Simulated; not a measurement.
System: P, charge 0, quartet.

Total energies in hartree. UHF or UKS for unpaired electrons; spin-orbit terms are left out. Correlated methods leave the cores frozen. No relativity.

| species | HF/aug-cc-pV(T+d)Z | CCSD(T)/aug-cc-pV(T+d)Z | HF/aug-cc-pV(Q+d)Z | CCSD(T)/aug-cc-pV(Q+d)Z | CCSDT(Q)/aug-cc-pV(Q+d)Z |
|---|---|---|---|---|---|
| 1: P (quartet) | -340.71649 | -340.82278 | -340.71874 | -340.82863 | -340.82954 |
| 2: P- (triplet) | -340.70467 | -340.84534 | -340.70688 | -340.85394 | -340.85537 |

### Question
Work out the electron affinity (P- (triplet) against P (quartet)) in eV: take Hartree-Fock from aug-cc-pV(Q+d)Z, extrapolate the CCSD(T) correlation energy as X^-3 (X = 3, 4), and add CCSDT(Q) - CCSD(T) in aug-cc-pV(Q+d)Z. 1 hartree = 27.211 eV.

### Answer

Species 1: correlation (64·(-0.10989) - 27·(-0.10629))/37 = -0.11252; step -0.00091; E1 = -340.71874 + (-0.11252) + (-0.00091) = -340.83217
Species 2: correlation (64·(-0.14706) - 27·(-0.14067))/37 = -0.15172; step -0.00143; E2 = -340.70688 + (-0.15172) + (-0.00143) = -340.86003
+1·E1 -1·E2 = 0.02786 hartree = 0.76 eV. Measured: 0.75 eV (pymatgen's periodic table). The composite differs from it by +0.01 eV; core, relativistic and spin-orbit terms are not in it.
